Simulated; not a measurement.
Input (X2C-CCSD(T)/cc-pVTZ-DK):

Input:
```yaml
crystal:
  periodic: [false, false, false]
  atoms:
    - {symbol: C, position_ang: [-0.00000000, -0.00000000, -0.62581265]}
    - {symbol: N, position_ang: [0.00000000, 0.00000000, 0.53641084]}
basis:
  gaussian:
    orbitals: cc-pVTZ-DK
magnetization: {spin_polarized: true, initial_magnetization: 1}
correlation: {method: ccsd_t, electrons: outside_noble_gas}
```

Output:

```
Functional definition: HF
integrals: 0.04 GiB planned
361 factors; integrals over basis functions are off by at most 1.3e-3 eV
mean field: 0.08 GiB planned
mean field evaluation 1: about -2509.0006 eV, gradient 1.7e1 eV
mean field evaluation 2: about -2509.0036 eV, gradient 1.7e1 eV
mean field evaluation 4: about -2510.3449 eV, gradient 2.7e0 eV
mean field evaluation 8: about -2510.7318 eV, gradient 1.3e0 eV
mean field evaluation 16: about -2511.0361 eV, gradient 2.7e-1 eV
mean field evaluation 32: about -2510.6157 eV, gradient 2.3e0 eV
mean field evaluation 64: about -2510.3614 eV, gradient 3.1e0 eV
mean field evaluation 96: about -2510.5221 eV, gradient 1.1e-3 eV
mean field evaluation 128: about -2508.7348 eV, gradient 4.6e0 eV
mean field evaluation 160: about -2510.5221 eV, gradient 5.2e-3 eV
mean field -2511.03808215 eV, -92.2789474761 hartree, gradient 2.1e-6 eV, S^2 1.119156; 7 other end points of the search recorded, 0 dependent functions left out
determinant -2511.03808215 eV, -92.2789474761 hartree, with singles and doubles -2519.49954750 eV, -92.5899005926 hartree
determinant -2510.63404045 eV, -92.2640992177 hartree, with singles and doubles -2518.99173727 eV, -92.5712389109 hartree
determinant -2510.59042361 eV, -92.2624963283 hartree, with singles and doubles -2519.44412998 eV, -92.5878640362 hartree
determinant -2510.52213917 eV, -92.2599869215 hartree, with singles and doubles -2518.44832150 eV, -92.5512687497 hartree
determinant -2511.03808215 eV, -92.2789474761 hartree, with singles and doubles -2519.53306900 eV, -92.5911324848 hartree
determinant -2510.63404045 eV, -92.2640992177 hartree, with singles and doubles -2519.47735860 eV, -92.5890851653 hartree
determinant -2510.59042361 eV, -92.2624963283 hartree, with singles and doubles -2519.52188147 eV, -92.5907213506 hartree
2 core orbitals not correlated
reference -2511.03808215 eV, -92.2789474761 hartree; 5, 4 occupied and 53, 54 virtual orbitals, 361 factors
second order -7.52872134 eV of doubles, -0.00000000 eV of singles
coupled cluster: 0.15 GiB planned
cycle   1  -8.49498790 eV  change   -1.1e-6 eV  update   2.9e-6
coupled cluster: 0.15 GiB planned
perturbative correction -0.49642399 eV, -0.0182432453 hartree
Total energy: -2520.02949404 eV, -92.6093757687 hartree
Relativity: scalar
```

The determinant is spin-contaminated: <S^2> is 1.12 against 0.75 for a pure state.
